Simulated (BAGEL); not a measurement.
# C4H10S (2-methyl-2-propanethiol): HF/STO-3G (density fitting with cc-pvqz-jkfit)

What is the energy change on altering one bond length of C4H10S (2-methyl-2-propanethiol) at HF/STO-3G (density fitting with cc-pvqz-jkfit)? 

The calculation is run with BAGEL 1.2.2.

3 further runs of the same task are left out: 3 set aside as unsound or not needed. Runs told in other sessions of the task aren't counted.

## 1. Starting point

The species is C4H10S (15 atoms), meant as a singlet with charge 0. SMILES: `CC(C)(C)S`. The coordinates come from a PBE0-D4/def2-TZVP relaxation. This is one conformer, not always the lowest.

Bond lengths: C1–C2 1.521 Å, C2–C3 1.524 Å, C2–C4 1.521 Å, C2–S5 1.836 Å, C1–H6 1.091 Å, C1–H7 1.093 Å, C1–H8 1.095 Å, C3–H9 1.092 Å, C3–H10 1.092 Å, C3–H11 1.093 Å, C4–H12 1.095 Å, C4–H13 1.091 Å, C4–H14 1.093 Å, S5–H15 1.343 Å. Some angles: C1–C2–C3 110.4°, C1–C2–C4 110.7°, C1–C2–S5 110.1°, C3–C2–C4 110.4°, C3–C2–S5 105.1°, C4–C2–S5 110.1°, C2–C1–H6 111.0°, C2–C1–H7 111.2°, C2–C1–H8 110.0°, C2–C3–H9 111.2°.

## 2. The energy at HF/STO-3G (density fitting with cc-pvqz-jkfit)

job.json

```json
{ "bagel" : [

{
  "title" : "molecule",
  "basis" : "sto-3g",
  "df_basis" : "cc-pvqz-jkfit",
  "angstrom" : true,
  "geometry" : [
    { "atom" : "C", "xyz" : [   -1.294560,    0.271770,    0.558460 ] },
    { "atom" : "C", "xyz" : [    0.117550,    0.180400,   -0.000410 ] },
    { "atom" : "C", "xyz" : [    1.065180,   -0.394480,    1.045110 ] },
    { "atom" : "C", "xyz" : [    0.142770,   -0.669650,   -1.261950 ] },
    { "atom" : "S", "xyz" : [    0.763880,    1.861190,   -0.359340 ] },
    { "atom" : "H", "xyz" : [   -1.320920,    0.889740,    1.457310 ] },
    { "atom" : "H", "xyz" : [   -1.980960,    0.705210,   -0.172720 ] },
    { "atom" : "H", "xyz" : [   -1.662210,   -0.728010,    0.812930 ] },
    { "atom" : "H", "xyz" : [    1.069950,    0.214040,    1.952100 ] },
    { "atom" : "H", "xyz" : [    2.086870,   -0.453240,    0.663460 ] },
    { "atom" : "H", "xyz" : [    0.743520,   -1.404280,    1.314200 ] },
    { "atom" : "H", "xyz" : [   -0.201170,   -1.684750,   -1.036700 ] },
    { "atom" : "H", "xyz" : [    1.151250,   -0.729060,   -1.674200 ] },
    { "atom" : "H", "xyz" : [   -0.514930,   -0.255640,   -2.029860 ] },
    { "atom" : "H", "xyz" : [   -0.166220,    2.196760,   -1.268390 ] }
  ]
},
{
  "title" : "hf"
},
{
  "title" : "print",
  "file" : "orbitals.molden",
  "orbitals" : true
}

]}
```

Command:

```console
$ BAGEL_NUM_THREADS=1 BAGEL job.json > job.out
```

The log of the run:

```text
* using 1 threads per process

  ===============================================================
  ===============================================================

  *** Geometry ***

  { "atom" : "C", "xyz" : [     -2.446364,      0.513571,      1.055336 ] },
  { "atom" : "C", "xyz" : [      0.222137,      0.340907,     -0.000775 ] },
  { "atom" : "C", "xyz" : [      2.012898,     -0.745459,      1.974972 ] },
  { "atom" : "C", "xyz" : [      0.269796,     -1.265455,     -2.384740 ] },
  { "atom" : "S", "xyz" : [      1.443524,      3.517139,     -0.679054 ] },
  { "atom" : "H", "xyz" : [     -2.496177,      1.681365,      2.753917 ] },
  { "atom" : "H", "xyz" : [     -3.743472,      1.332654,     -0.326393 ] },
  { "atom" : "H", "xyz" : [     -3.141122,     -1.375740,      1.536215 ] },
  { "atom" : "H", "xyz" : [      2.021912,      0.404477,      3.688934 ] },
  { "atom" : "H", "xyz" : [      3.943613,     -0.856499,      1.253758 ] },
  { "atom" : "H", "xyz" : [      1.405049,     -2.653705,      2.483478 ] },
  { "atom" : "H", "xyz" : [     -0.380156,     -3.183716,     -1.959079 ] },
  { "atom" : "H", "xyz" : [      2.175547,     -1.377724,     -3.163779 ] },
  { "atom" : "H", "xyz" : [     -0.973077,     -0.483090,     -3.835879 ] },
  { "atom" : "H", "xyz" : [     -0.314110,      4.151275,     -2.396910 ] },

  Number of auxiliary basis functions:     1082

  Since a DF basis is specified, we compute 2- and 3-index integrals:
    o Being stored without compression. Storage requirement is 0.013 GB

  Number of basis functions:       39
  Number of electrons      :       50

    * METHOD: MOLECULE                             2.03

  *** RHF ***

  === Nuclear Repulsion ===
   245.9405914880

      * DIIS with orbital gradients will be used.

  === RHF iteration (sto-3g) ===
      0       -548.57609688          0.00917384           0.12
      1       -548.62879863          0.00271897           0.11
      2       -548.63249221          0.00064592           0.12
      3       -548.63278455          0.00006963           0.12
      4       -548.63278809          0.00001547           0.11
      5       -548.63278829          0.00000416           0.11
      6       -548.63278831          0.00000045           0.11
      7       -548.63278831          0.00000008           0.11
      8       -548.63278831          0.00000002           0.11
      9       -548.63278831          0.00000000           0.11
    * SCF iteration converged.

    * Permanent dipole moment:
           (    0.289762,     0.270124,     0.089323) a.u.

    * METHOD: HF                                   1.42

    * METHOD: PRINT                                0.00

  ===============================================================
```

It took 3.9 s on 1 thread of Intel Xeon Platinum 8259CL at 2.50GHz (Skylake/Cascade Lake), shared host; peak memory 0.13 GiB.

## 3. The distorted shape, same level

hf.json

```json
{ "bagel": [

{
  "title": "molecule",
  "basis": "sto-3g",
  "df_basis": "cc-pvqz-jkfit",
  "angstrom": true,
  "geometry": [
    { "atom": "C", "xyz": [   -1.805367,    0.301148,    0.749271 ] },
    { "atom": "C", "xyz": [   -0.393257,    0.209778,    0.190401 ] },
    { "atom": "C", "xyz": [    0.554373,   -0.365102,    1.235921 ] },
    { "atom": "C", "xyz": [   -0.368037,   -0.640272,   -1.071139 ] },
    { "atom": "S", "xyz": [    0.253073,    1.890568,   -0.168529 ] },
    { "atom": "H", "xyz": [   -1.831727,    0.919118,    1.648121 ] },
    { "atom": "H", "xyz": [   -2.491767,    0.734588,    0.018091 ] },
    { "atom": "H", "xyz": [   -2.173017,   -0.698632,    1.003741 ] },
    { "atom": "H", "xyz": [    0.559143,    0.243418,    2.142911 ] },
    { "atom": "H", "xyz": [    2.086870,   -0.453240,    0.663460 ] },
    { "atom": "H", "xyz": [    0.232713,   -1.374902,    1.505011 ] },
    { "atom": "H", "xyz": [   -0.711977,   -1.655372,   -0.845889 ] },
    { "atom": "H", "xyz": [    0.640443,   -0.699682,   -1.483389 ] },
    { "atom": "H", "xyz": [   -1.025737,   -0.226262,   -1.839049 ] },
    { "atom": "H", "xyz": [   -0.677027,    2.226138,   -1.077579 ] }
  ]
},
{ "title": "hf" },
{ "title": "print", "file": "orbitals.molden", "orbitals": true }

]}
```

Command:

```console
$ BAGEL_NUM_THREADS=1 BAGEL hf.json > hf.out
```

The log of the run:

```text
* using 1 threads per process

  ===============================================================
  ===============================================================

  *** Geometry ***

  { "atom" : "C", "xyz" : [     -3.411649,      0.569087,      1.415917 ] },
  { "atom" : "C", "xyz" : [     -0.743148,      0.396423,      0.359806 ] },
  { "atom" : "C", "xyz" : [      1.047613,     -0.689943,      2.335552 ] },
  { "atom" : "C", "xyz" : [     -0.695489,     -1.209939,     -2.024159 ] },
  { "atom" : "S", "xyz" : [      0.478239,      3.572656,     -0.318474 ] },
  { "atom" : "H", "xyz" : [     -3.461462,      1.736881,      3.114497 ] },
  { "atom" : "H", "xyz" : [     -4.708757,      1.388170,      0.034187 ] },
  { "atom" : "H", "xyz" : [     -4.106407,     -1.320223,      1.896796 ] },
  { "atom" : "H", "xyz" : [      1.056627,      0.459993,      4.049515 ] },
  { "atom" : "H", "xyz" : [      3.943613,     -0.856499,      1.253758 ] },
  { "atom" : "H", "xyz" : [      0.439764,     -2.598188,      2.844059 ] },
  { "atom" : "H", "xyz" : [     -1.345442,     -3.128200,     -1.598499 ] },
  { "atom" : "H", "xyz" : [      1.210262,     -1.322207,     -2.803199 ] },
  { "atom" : "H", "xyz" : [     -1.938362,     -0.427573,     -3.475299 ] },
  { "atom" : "H", "xyz" : [     -1.279396,      4.206791,     -2.036329 ] },

  Number of auxiliary basis functions:     1082

  Since a DF basis is specified, we compute 2- and 3-index integrals:
    o Being stored without compression. Storage requirement is 0.013 GB

  Number of basis functions:       39
  Number of electrons      :       50

    * METHOD: MOLECULE                             2.05

  *** RHF ***

  === Nuclear Repulsion ===
   244.0745246152

      * DIIS with orbital gradients will be used.

  === RHF iteration (sto-3g) ===
      0       -548.43967358          0.01045974           0.12
      1       -548.50221658          0.00344551           0.12
      2       -548.50783948          0.00077220           0.12
      3       -548.50824369          0.00009112           0.12
      4       -548.50824891          0.00002121           0.12
      5       -548.50824922          0.00000624           0.12
      6       -548.50824925          0.00000115           0.12
      7       -548.50824925          0.00000025           0.12
      8       -548.50824925          0.00000006           0.12
      9       -548.50824925          0.00000002           0.13
     10       -548.50824925          0.00000001           0.12
    * SCF iteration converged.

    * Permanent dipole moment:
           (    0.420367,     0.245149,     0.064698) a.u.

    * METHOD: HF                                   1.59

    * METHOD: PRINT                                0.00

  ===============================================================
```

Run time: 3.9 s. Hardware: 1 thread of Intel Xeon Platinum 8259CL at 2.50GHz (Skylake/Cascade Lake), shared host; peak memory 0.13 GiB.

## 4. Outcome

Level: HF/STO-3G (density fitting with cc-pvqz-jkfit).

| quantity | value |
| --- | --- |
| first shape: total energy | -548.63279 Eh |
| first shape: dipole moment | 1.03 D |
| first shape: HOMO energy | -6.90 eV |
| first shape: LUMO energy | 11.84 eV |
| first shape: HOMO–LUMO gap | 18.74 eV |
| distorted shape: total energy | -548.50825 Eh |
| distorted shape: dipole moment | 1.25 D |
| distorted shape: HOMO energy | -6.92 eV |
| distorted shape: LUMO energy | 8.88 eV |
| distorted shape: HOMO–LUMO gap | 15.80 eV |
| energy change with the C3–H10 bond stretched from 1.092 to 1.638 Å | 3.389 eV |

What this shows: With the C3–H10 bond stretched from 1.092 to 1.638 Å the energy rises by 3.39 eV (327 kJ/mol). The first shape isn't relaxed at this level, so the change isn't measured from a minimum. The minimal basis adds a large error of its own.
